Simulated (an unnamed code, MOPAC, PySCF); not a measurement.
Noncovalent pair: HF (SMILES F) (first 2 atoms) with HF (SMILES F); geometry from B3LYP-D3(BJ)/def2-TZVP.
(charge 0, multiplicity 1):
```
atom    x (Å)    y (Å)    z (Å)
----  -------  -------  -------
F     -0.0019  -0.0457   0.2412
H     -0.5306  -0.7020  -0.1468
F     -0.1421  -0.3361   2.9375
H      0.0030  -0.1143   2.0442
```

Monomers are frozen at their geometry in the pair; levels with a basis set take the counterpoise correction. Rows marked so take none.

Cores are frozen in the correlated methods. CBS(a, b) extrapolates the correlation energy as X⁻³ and adds the Hartree–Fock energy of set b. Rows in 3-21G, 6-311+G**, 6-31G*, STO-3G carry no dispersion term and start afresh at each structure (6-31G* with six Cartesian d functions). MP2/6-31G* freezes PySCF's default core. The state reached by AM1, PM3, PM6 isn't checked.

Codes used: unnamed code (Gaussian orbitals); MOPAC for AM1, PM3, PM6 (differences of heats of formation); PySCF for 3-21G rows, 6-311+G** rows, 6-31G* rows, STO-3G rows, the dispersion terms. Each number belongs to the level named beside it.

Other levels give for the interaction energy: PBE/def2-TZVPPD -19.5; B3LYP/def2-TZVPPD -18.6; B3LYP-D3(BJ)/def2-TZVPPD -20.2; wB97M-V/def2-TZVPPD -19.6; CCSD(T)/CBS(aug-cc-pVTZ, aug-cc-pVQZ) -19.7 kJ/mol.

Common cheap choices:

```json
[
 {"level": "AM1", "interaction energy (kJ/mol)": "-8.7", "less -19.7 (CCSD(T)/CBS(aug-cc-pVTZ, aug-cc-pVQZ))": "10.9"},
 {"level": "PM3", "interaction energy (kJ/mol)": "-22.3", "less -19.7 (CCSD(T)/CBS(aug-cc-pVTZ, aug-cc-pVQZ))": "-2.6"},
 {"level": "PM6", "interaction energy (kJ/mol)": "16.0", "less -19.7 (CCSD(T)/CBS(aug-cc-pVTZ, aug-cc-pVQZ))": "35.6"},
 {"level": "HF/STO-3G (no counterpoise)", "interaction energy (kJ/mol)": "-20.5", "less -19.7 (CCSD(T)/CBS(aug-cc-pVTZ, aug-cc-pVQZ))": "-0.8"},
 {"level": "B3LYP/3-21G (no counterpoise)", "interaction energy (kJ/mol)": "-58.8", "less -19.7 (CCSD(T)/CBS(aug-cc-pVTZ, aug-cc-pVQZ))": "-39.1"},
 {"level": "B3LYP/6-31G* (no counterpoise)", "interaction energy (kJ/mol)": "-34.6", "less -19.7 (CCSD(T)/CBS(aug-cc-pVTZ, aug-cc-pVQZ))": "-14.9"},
 {"level": "B3LYP/6-311+G** (no counterpoise)", "interaction energy (kJ/mol)": "-21.1", "less -19.7 (CCSD(T)/CBS(aug-cc-pVTZ, aug-cc-pVQZ))": "-1.5"},
 {"level": "MP2/6-31G* (no counterpoise)", "interaction energy (kJ/mol)": "-31.3", "less -19.7 (CCSD(T)/CBS(aug-cc-pVTZ, aug-cc-pVQZ))": "-11.6"}
]
```

The unnamed code is a program for electronic structure.
